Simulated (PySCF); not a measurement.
Two species compared at the same levels of theory.

First species: C₄H₁₁N.
SMILES: `CCN(C)C`

Second species: butylamine, C₄H₁₁N.
Z-matrix (Å and degrees, PBE0-D3(BJ)/def2-TZVP geometry), rows numbered from 1:
```
C 
C   1  1.5188
C   2  1.5196  1  112.97
C   3  1.5252  2  114.13  1   178.76
N   4  1.4535  3  116.65  2    63.65
H   1  1.0936  2  111.02  3    59.39
H   1  1.0935  2  111.08  3   -60.08
H   1  1.0923  2  111.67  3   179.61
H   2  1.0957  1  109.14  3  -122.21
H   2  1.0967  1  109.67  3   121.86
H   3  1.0972  2  109.11  1    56.93
H   3  1.0981  2  109.40  1   -58.72
H   4  1.0944  3  109.11  2  -174.06
H   4  1.0958  3  109.23  2   -58.63
H   5  1.0121  4  110.83  3   -61.52
H   5  1.0133  4  110.43  3    56.68
```

Levels: B97-2/pcSseg-2 for dipole moment, HOMO energy, LUMO energy and HOMO–LUMO gap; PBE0-D3(BJ)/def2-TZVP for rotational constant A and rotational constant C. Geometries: PBE0-D3(BJ)/def2-TZVP. Each structure is a single optimised conformer of the isolated species, non-relativistic unless stated. Electronic properties by PySCF.

The conformers computed, where there is a choice (atom-mapped SMILES and torsion angles):
- `[CH3:1][CH2:2][N:3]([CH3:4])[CH3:5]`: C1–C2–N3–C4 -65°
- `[CH3:1][CH2:2][CH2:3][CH2:4][NH2:5]`: C1–C2–C3–C4 179°, C2–C3–C4–N5 64°, H–N5–C4–C3 -62°, H–N5–C4–C3 57°

| property | column X | column Y |
| --- | --- | --- |
| dipole moment | 0.47 D | 1.32 D |
| HOMO energy | -5.92 eV | -6.53 eV |
| LUMO energy | 0.70 eV | 0.64 eV |
| HOMO–LUMO gap | 6.62 eV | 7.17 eV |
| rotational constant A | 8.173 GHz | 12.239 GHz |
| rotational constant C | 2.796 GHz | 2.150 GHz |

Task: Which column belongs to which species?

Result: Column X is the first species and column Y the second. The first has 16 atoms and 42 electrons, the second 16 and 42.

Task: How does each property change from the first species to the second?

Result: dipole moment +0.85 D; HOMO energy -0.61 eV; LUMO energy -0.06 eV; HOMO–LUMO gap +0.55 eV; rotational constant A +4.066 GHz; rotational constant C -0.646 GHz.

On the first: The dipole equals about 1.6 × 10⁻³⁰ C·m (1 D = 3.33564 × 10⁻³⁰ C·m). One conformer (not necessarily the lowest) at the PBE0-D3(BJ)/def2-TZVP geometry, without solvent, vibrations or thermal averaging.

On the second: The dipole matches unit charges of opposite sign 0.28 Å apart (1 e·Å = 4.8032 D). A dipole of 1.32 D is allowed in C1, and pure rotational transitions are dipole-allowed. One conformer (not necessarily the lowest) at the PBE0-D3(BJ)/def2-TZVP geometry, without solvent, vibrations or thermal averaging.

Wall-clock times with 16 atoms in the input: B97-2/pcSseg-2 NMR shielding (2 runs), 44 to 49 s each; PBE0-D3(BJ)/def2-TZVP geometry optimisation (2 runs), 2.2 to 3 min each. They ran on one thread of Arm Neoverse V1 or Arm Neoverse V2. This isn't a like-for-like benchmark. The hosts were shared with other jobs.
